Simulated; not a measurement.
in.yaml

```yaml
crystal:
  periodic: [false, false, false]
  atoms:
    - {symbol: C, position_ang: [0.000000, 0.000000, 0.513843]}
    - {symbol: Mg, position_ang: [0.000000, 0.000000, -1.493122]}
    - {symbol: H, position_ang: [0.000000, 0.000000, 4.168843]}
    - {symbol: H, position_ang: [0.000000, 0.000000, -3.189564]}
basis:
  gaussian: {orbitals: 6-31G}
magnetization: {spin_polarized: false, initial_magnetization: 2}
correlation: {active_space: {ras: {orbitals: [7, 2, 15], electrons: 13, max_holes: 2, max_particles: 2}, fixed_orbitals: true}}
```

```sh
$ dft run in.yaml --threads 1 --pin off --events-out ev --progress --plain --max-ram 2393MiB
```

**Question.** One thing in this input was set wrong on purpose, beside settings that are merely unusual. What is the gravest fault, and what does the program do?

**Answer.** Electron count of the space is wrong. How the run ends: stopped by an error.
```
323 factors; integrals over basis functions are off by at most 2.3e-4 eV
mean field evaluation 1: about -6477.4706 eV, gradient 1.6e1 eV
mean field evaluation 2: about -6477.4862 eV, gradient 1.6e1 eV
mean field evaluation 4: about -6483.9190 eV, gradient 9.7e0 eV
mean field evaluation 8: about -6484.5431 eV, gradient 6.0e-1 eV
mean field evaluation 16: about -6482.7035 eV, gradient 7.8e0 eV
mean field evaluation 32: about -6475.5565 eV, gradient 2.4e1 eV
mean field evaluation 64: about -6484.5420 eV, gradient 3.2e-1 eV
mean field evaluation 96: about -6480.5944 eV, gradient 7.0e0 eV
mean field -6484.54405362 eV, -238.3025985886 hartree, gradient 2.8e-6 eV, S^2 2.000000; 12 other end points of the search recorded, 0 dependent functions left out
reference -6484.54405362 eV, -238.3025985886 hartree; 11, 9 occupied and 15, 17 virtual orbitals, 323 factors
Error: 13 electrons in 24 orbitals form no window around the highest filled level of the reference
```

The run behind this (4 atoms in its input) lasted 0.45 s of wall time on one thread of Arm Neoverse V1. The host was shared, and the program was a development build.
